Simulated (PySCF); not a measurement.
# C₅H₇N: electronic excitations at several levels of theory, part 2 of 2

PySCF 2.14.0. Atoms count from 0.

**6. Ultraviolet spectrum: B3LYP/def2-SVPD**

What the job is given:

```
{"job": {"kind": "uv", "xc": "B3LYP", "basis": "def2-SVPD", "ip": true}, "charge": 0, "multiplicity": 1}
C      2.395119    -0.134763     0.106268
C      1.160383    -0.194277     0.612376
C     -0.064411     0.256710    -0.098809
N     -0.093863     1.145333    -1.017192
C     -1.324073    -0.405740     0.320561
C     -2.505393    -0.156986    -0.251107
H      3.261394    -0.479630     0.675383
H      2.584456     0.248160    -0.902309
H      1.010228    -0.628603     1.607308
H      0.843459     1.526346    -1.174238
H     -1.248756    -1.134890     1.133914
H     -2.571803     0.570742    -1.064958
H     -3.416119    -0.664525     0.075024
```

Method: TDDFT B3LYP/def2-SVPD, vertical, gas phase, core orbitals frozen in the response.

What it wrote:

```text
coarse grid: 10832 points
cycle   1  E = -249.1650946287  dE =  5.634e-01  |g| = 4.667e-01  |ddm| = 6.236e+00
cycle   2  E = -249.0849160648  dE =  8.018e-02  |g| = 7.574e-01  |ddm| = 3.361e+00
cycle   3  E = -249.2150108722  dE = -1.301e-01  |g| = 1.667e-01  |ddm| = 2.529e+00
cycle   4  E = -249.2220481344  dE = -7.037e-03  |g| = 2.713e-02  |ddm| = 3.385e-01
cycle   5  E = -249.2222343535  dE = -1.862e-04  |g| = 5.403e-03  |ddm| = 7.916e-02
cycle   6  E = -249.2222401251  dE = -5.772e-06  |g| = 2.666e-03  |ddm| = 1.361e-02
final grid: 104640 points
cycle   7  E = -249.2679430096  dE = -3.004e-05  |g| = 5.986e-03  |ddm| = 1.586e-01
cycle   8  E = -249.2679278259  dE =  1.518e-05  |g| = 9.562e-03  |ddm| = 2.127e-02
cycle   9  E = -249.2679524422  dE = -2.462e-05  |g| = 1.447e-03  |ddm| = 1.376e-02
cycle  10  E = -249.2679530114  dE = -5.691e-07  |g| = 2.070e-04  |ddm| = 3.174e-03
cycle  11  E = -249.2679530177  dE = -6.365e-09  |g| = 1.409e-04  |ddm| = 4.679e-04
cycle  12  E = -249.2679530231  dE = -5.325e-09  |g| = 1.926e-05  |ddm| = 2.189e-04
cycle  13  E = -249.2679530232  dE = -8.453e-11  |g| = 6.232e-06  |ddm| = 5.855e-05
converged SCF energy = -249.2679530232

Static polarisability (au): isotropic 71.580, principal 45.300 68.034 101.408

Singlet excitations
state   eV       nm        f      main configurations
  1   4.0177    308.6   0.00233   H-1->L 0.93
  2   4.7590    260.5   0.05117   H->L 0.92
  3   5.2900    234.4   0.18023   H-2->L 0.88
  4   6.2366    198.8   0.01094   H-1->L+1 0.90
  5   6.4847    191.2   0.33520   H->L+1 0.82
  6   6.6093    187.6   0.01451   H-3->L 0.93
  7   6.7914    182.6   0.01672   H->L+2 0.95
  8   7.0776    175.2   0.02616   H-1->L+2 0.73, H->L+3 0.10
  9   7.1816    172.6   0.02157   H-4->L 0.48, H-2->L+1 0.26, H-1->L+2 0.11
 10   7.2329    171.4   0.00727   H->L+3 0.78, H-1->L+2 0.10

Triplet excitations (Tamm-Dancoff, eV): 2.9250 3.4044 3.7967 5.2168
Vertical ionisation energy (delta-SCF) = 9.2101 eV
Vertical electron affinity (delta-SCF) = 0.1833 eV
```

Wall time 2.3 min (1 thread of Arm Neoverse V1, shared host); peak memory 0.73 GiB.

Key values: HOMO -7.14 eV, LUMO -2.13 eV; lowest singlet 4.02 eV.

**7. Ultraviolet spectrum: PBE0/def2-SVPD**

Settings changed since step 6:

```diff
@@ -1,2 +1,2 @@
-{"job": {"kind": "uv", "xc": "B3LYP", "basis": "def2-SVPD", "ip": true}, "charge": 0, "multiplicity": 1}
+{"job": {"kind": "uv", "xc": "PBE0", "basis": "def2-SVPD", "ip": true}, "charge": 0, "multiplicity": 1}
 C      2.395119    -0.134763     0.106268
```

Method: TDDFT PBE0/def2-SVPD, vertical, gas phase, core orbitals frozen in the response.

What it wrote:

```text
coarse grid: 10832 points
cycle   1  E = -248.8776307677  dE =  5.923e-01  |g| = 4.225e-01  |ddm| = 5.898e+00
cycle   2  E = -248.8261746649  dE =  5.146e-02  |g| = 6.481e-01  |ddm| = 2.850e+00
cycle   3  E = -248.9201411032  dE = -9.397e-02  |g| = 1.330e-01  |ddm| = 2.151e+00
cycle   4  E = -248.9245628176  dE = -4.422e-03  |g| = 2.600e-02  |ddm| = 2.908e-01
cycle   5  E = -248.9247333446  dE = -1.705e-04  |g| = 5.311e-03  |ddm| = 7.699e-02
cycle   6  E = -248.9247385365  dE = -5.192e-06  |g| = 2.726e-03  |ddm| = 1.174e-02
final grid: 104640 points
cycle   7  E = -248.9584269691  dE = -2.399e-05  |g| = 7.746e-03  |ddm| = 1.569e-01
cycle   8  E = -248.9584089821  dE =  1.799e-05  |g| = 1.121e-02  |ddm| = 4.148e-02
cycle   9  E = -248.9584427113  dE = -3.373e-05  |g| = 2.127e-03  |ddm| = 2.468e-02
cycle  10  E = -248.9584439259  dE = -1.215e-06  |g| = 1.636e-04  |ddm| = 3.043e-03
cycle  11  E = -248.9584439291  dE = -3.150e-09  |g| = 1.250e-04  |ddm| = 5.790e-04
cycle  12  E = -248.9584439331  dE = -4.012e-09  |g| = 2.772e-05  |ddm| = 2.464e-04
cycle  13  E = -248.9584439332  dE = -1.465e-10  |g| = 1.353e-05  |ddm| = 9.179e-05
converged SCF energy = -248.9584439332

Static polarisability (au): isotropic 70.748, principal 44.922 67.255 100.068

Singlet excitations
state   eV       nm        f      main configurations
  1   4.1019    302.3   0.00225   H-1->L 0.93
  2   4.8962    253.2   0.05299   H->L 0.94
  3   5.4565    227.2   0.20938   H-2->L 0.90
  4   6.4703    191.6   0.01622   H-1->L+1 0.87
  5   6.6622    186.1   0.28214   H->L+1 0.75, H-3->L 0.10
  6   6.6983    185.1   0.05674   H-3->L 0.85, H->L+1 0.09
  7   7.0791    175.1   0.01812   H->L+2 0.93
  8   7.3314    169.1   0.00592   H-4->L 0.41, H-5->L 0.18, H-2->L+1 0.16
  9   7.4117    167.3   0.03141   H-1->L+2 0.61, H-5->L 0.12, H->L+3 0.10
 10   7.4543    166.3   0.00530   H-5->L 0.62, H-4->L 0.14, H-2->L+1 0.13

Triplet excitations (Tamm-Dancoff, eV): 2.8887 3.4215 3.7631 5.1651
Vertical ionisation energy (delta-SCF) = 9.2233 eV
Vertical electron affinity (delta-SCF) = 0.1612 eV
```

Wall time 2 min (1 thread of Arm Neoverse V1, shared host); peak memory 0.73 GiB.

This run: HOMO -7.37 eV, LUMO -1.93 eV; lowest singlet 4.10 eV.

**8. TDDFT and polarisability: BHandHLYP/def2-SVPD**

Settings changed since step 7:

```diff
@@ -1,2 +1,2 @@
-{"job": {"kind": "uv", "xc": "PBE0", "basis": "def2-SVPD", "ip": true}, "charge": 0, "multiplicity": 1}
+{"job": {"kind": "uv", "xc": "BHandHLYP", "basis": "def2-SVPD", "ip": true}, "charge": 0, "multiplicity": 1}
 C      2.395119    -0.134763     0.106268
```

Method: TDDFT BHandHLYP/def2-SVPD, vertical, gas phase, core orbitals frozen in the response.

What it wrote:

```text
coarse grid: 10832 points
cycle   1  E = -249.0194979453  dE =  7.530e-01  |g| = 4.165e-01  |ddm| = 5.735e+00
cycle   2  E = -249.0158532454  dE =  3.645e-03  |g| = 4.911e-01  |ddm| = 2.142e+00
cycle   3  E = -249.0679380718  dE = -5.208e-02  |g| = 7.424e-02  |ddm| = 1.480e+00
cycle   4  E = -249.0692268674  dE = -1.289e-03  |g| = 3.141e-02  |ddm| = 1.713e-01
cycle   5  E = -249.0694881737  dE = -2.613e-04  |g| = 6.476e-03  |ddm| = 7.890e-02
cycle   6  E = -249.0694977639  dE = -9.590e-06  |g| = 2.773e-03  |ddm| = 2.068e-02
final grid: 104640 points
cycle   7  E = -249.1002829059  dE = -1.415e-05  |g| = 3.796e-03  |ddm| = 9.445e-02
cycle   8  E = -249.1002806042  dE =  2.302e-06  |g| = 4.838e-03  |ddm| = 1.795e-02
cycle   9  E = -249.1002868268  dE = -6.223e-06  |g| = 3.997e-04  |ddm| = 8.676e-03
cycle  10  E = -249.1002868636  dE = -3.682e-08  |g| = 1.624e-04  |ddm| = 9.632e-04
cycle  11  E = -249.1002868693  dE = -5.722e-09  |g| = 6.873e-05  |ddm| = 8.088e-04
cycle  12  E = -249.1002868708  dE = -1.490e-09  |g| = 1.908e-05  |ddm| = 1.371e-04
cycle  13  E = -249.1002868710  dE = -1.228e-10  |g| = 3.984e-06  |ddm| = 1.178e-04
converged SCF energy = -249.1002868710

Static polarisability (au): isotropic 69.720, principal 44.702 66.290 98.169

Singlet excitations
state   eV       nm        f      main configurations
  1   4.5820    270.6   0.00294   H-2->L 0.52, H-1->L 0.42
  2   5.1938    238.7   0.05883   H->L 0.97
  3   5.9478    208.5   0.40934   H-1->L 0.54, H-2->L 0.44
  4   7.1663    173.0   0.20421   H->L+1 0.85, H->L+2 0.08
  5   7.2541    170.9   0.05859   H->L+2 0.76
  6   7.3554    168.6   0.00466   H-3->L 0.63, H-4->L 0.20
  7   7.5862    163.4   0.00210   H->L+3 0.38, H-1->L+1 0.35, H-2->L+2 0.10
  8   7.6164    162.8   0.00442   H-1->L+2 0.33, H-2->L+1 0.28, H->L+3 0.15
  9   7.8910    157.1   0.00524   H->L+4 0.41, H->L+3 0.17, H-1->L+1 0.10
 10   8.0546    153.9   0.00531   H-1->L+2 0.26, H-4->L 0.24, H-2->L+1 0.10

Triplet excitations (Tamm-Dancoff, eV): 2.8777 3.6333 3.9879 5.1027
Vertical ionisation energy (delta-SCF) = 9.1129 eV
```

Wall time 1.9 min (1 thread of Arm Neoverse V1, shared host); peak memory 0.73 GiB.

In short: HOMO -8.25 eV, LUMO -0.88 eV; lowest singlet 4.58 eV.

**9. Comparing the runs: electronic excitations**

Excitations and ground-state properties, with basis size and wall time:

| run | lowest singlet (eV) | brightest (eV) | f | gap (eV) | α (Å³) | μ (D) | functions | time |
| --- | --- | --- | --- | --- | --- | --- | --- | --- |
| HF/def2-SVPD | 5.33 | 6.46 | 0.694 | 11.32 | 10.20 | 2.20 | 176 | 17 s |
| LDA/def2-SVPD | 3.43 | 6.09 | 0.348 | 3.16 | 10.93 | 2.08 | 176 | 1.7 min |
| PBE/def2-SVPD | 3.55 | 6.11 | 0.341 | 3.29 | 10.82 | 2.01 | 176 | 2.1 min |
| B3LYP/def2-SVPD | 4.02 | 6.48 | 0.335 | 5.01 | 10.61 | 2.07 | 176 | 2.3 min |
| PBE0/def2-SVPD | 4.10 | 6.66 | 0.282 | 5.44 | 10.48 | 2.06 | 176 | 2 min |
| BHandHLYP/def2-SVPD | 4.58 | 5.95 | 0.409 | 7.38 | 10.33 | 2.13 | 176 | 1.9 min |

**10. What came out**

This closing draws on all 2 parts.

```
                                quantity                        value
                             point group                           C1
    rotational constants (main isotopes)         9.44, 2.25, 1.85 GHz
           lowest singlet (HF/def2-SVPD)  5.33 eV (232 nm), f = 0.004
brightest single state of those computed  state 3, 6.46 eV, f = 0.694
                          lowest triplet                      2.53 eV
             range of the lowest singlet              3.43 to 5.33 eV
```

Single values in the summary come from the first run of each kind that ended normally (HF/def2-SVPD), which need not be the best level. The start was shaken at random, so part of the energy gained undoes that. Over 14 steps the energy fell by 1.024 eV; of the close pairs, N3–H9 changed most, 0.906 to 1.024 Å. The lowest singlet, at 5.33 eV, is HOMO−2→LUMO 0.72 and is weak; of the 10 states computed, the strongest absorption comes from state 3 at 6.46 eV. The lowest triplet lies 2.81 eV below the lowest singlet (triplets in Tamm-Dancoff, singlets in full TDDFT). The lowest singlet runs from 3.43 eV (LDA/def2-SVPD) to 5.33 eV (HF/def2-SVPD), while the orbital gap spans 3.16 to 11.32 eV: the excitation energy moves far less from run to run than the orbital gap does. The lowest state need not be the same one in every run.
